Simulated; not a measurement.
Bulk modulus B0 (GPa) of solids drawn from the class of intermetallic compounds, at two levels: PBE (PAW), and HSE06 (PAW).

```
solid                    PBE  HSE06  shift (%)
----------------------  ----  -----  ---------
CsCl-type PdIn           109    129      +18.3
antifluorite Mg2Ge      49.6   54.5       +9.9
antifluorite Mg2Sn      40.4   45.4      +12.4
fluorite PtAl2           129    140       +8.5
L1₂ (Cu3Au-type) Al3Sc  86.6   91.7       +5.9
fluorite AuAl2           105    114       +8.6
L1₂ (Cu3Au-type) Ni3Fe   195    186       -4.6
L1₂ (Cu3Au-type) Ni3Al   182    179       -1.6
```

The shifts run from -4.6 % to +18.3 %, with a median of +8.5 %.

Over all 8 rows HSE06 is the larger in 6.

The program's runs of these crystals have no spin polarisation, but for L1₂ (Cu3Au-type) Ni3Fe, L1₂ (Cu3Au-type) Ni3Al. A magnetic state wasn't tried for CsCl-type PdIn, fluorite PtAl2, L1₂ (Cu3Au-type) Al3Sc with meta-GGA or hybrid levels, which favour moments.

Density-functional runs with spin start from parallel moments for L1₂ (Cu3Au-type) Ni3Fe, parallel moments for L1₂ (Cu3Au-type) Ni3Al.

Spin–orbit coupling is left out, also for the solids with elements from indium on (CsCl-type PdIn, antifluorite Mg2Sn, fluorite PtAl2, fluorite AuAl2); its size isn't shown.

Each level is taken at its own relaxed cell. Caveats: the gap of the solid is closed in this run (PBE: antifluorite Mg2Sn). The program's density-functional and Hartree–Fock values are scalar-relativistic unless marked +SOC, with PAW data made under PBE.
